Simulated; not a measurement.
Relaxed structures of C$_{3}$H$_{3}$O (charge -1), closed shell (PBE0-D4/def2-TZVPD; forces vanish, vibrations not checked; lower isomers may exist, and structures with a doubtful reference or unclear bonds are left out; Å). Computed with an electronic-structure code (basis: def2-TZVPPD); correlated methods freeze the cores.

Q: Rank them by CCSD(T) energy, lowest first, and give each one's height above the lowest. Links in brackets join atoms within 1.22 times the sum of their covalent radii (1.1 for two metals). (An estimate is asked for; the value comes from the calculation.)
A.
C₃H₃O ([CH3][C][C][O]), total charge -1
```
7
angstrom
C 0.2841 -0.4732 0.0426
C 0.3169 -1.4941 0.7469
O 0.4191 -2.5326 1.3907
C -0.1567 0.8312 -0.4363
H 0.4176 1.1919 -1.3055
H -0.0677 1.6306 0.3220
H -1.2134 0.8461 -0.7604
```
B.
C₃H₃O ([CH][C][O][CH2]), total charge -1
```
7
angstrom
C 0.3891 -1.7780 1.4842
C 0.4452 -1.1182 0.4643
O 0.5425 -0.4807 -0.6177
C -0.2440 0.8796 -0.6958
H 0.3077 -2.3127 2.3960
H 0.1263 1.3913 0.2155
H -1.2646 0.5509 -0.4132
```
C.
C₃H₃O ([C][C][O][CH3]), total charge -1
```
7
angstrom
C -0.0058 -2.0568 1.4989
C 0.3313 -1.2901 0.5835
O 0.6852 -0.4482 -0.4036
C -0.0993 0.7167 -0.4144
H 0.2519 1.3458 -1.2398
H -0.0032 1.2608 0.5347
H -1.1601 0.4717 -0.5593
```

A: The calculation gives: A (0.000 eV), C (2.309 eV), B (3.098 eV). Heights count from the lowest.

No T1 diagnostic of these runs exceeds 0.016.

For scale, one of the runs: CCSD(T)/def2-TZVPPD, 202 basis functions, launched by `dft run in.yaml --threads 2 --pin off --events-out ev --progress --plain --max-ram 4352MiB`. The run took 72 s on 2 CPU threads of an Arm Neoverse V1 (shared host), with 2.7 GiB of host memory at its peak.
